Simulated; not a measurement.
C2H3F, SMILES `C[C]F` (charge 0, multiplicity 1).

Cartesian coordinates (Å):
```xyz
6

C     -0.4144     0.0382    -0.0019
C      0.8668    -0.6895     0.1606
F      1.8481     0.1574    -0.1140
H     -1.0418    -0.5616    -0.6707
H     -0.9197    -0.0179     0.9707
H     -0.3391     1.0734    -0.3446
```
Charge 0, spin multiplicity 1.

**Question.** Give the natural occupations of the active orbitals, the CASSCF energy and the corrected energy for frozen-core SC-NEVPT2@CASSCF(2e,2o)/cc-pVTZ // B3LYP-D3(BJ)/def2-TZVP.

**Answer.** 
```json
{
 "natural_occupations": "1.93, 0.07",
 "CASSCF energy": "-176.8994 Ha",
 "corrected_energy": "-177.4349 Ha"
}
```
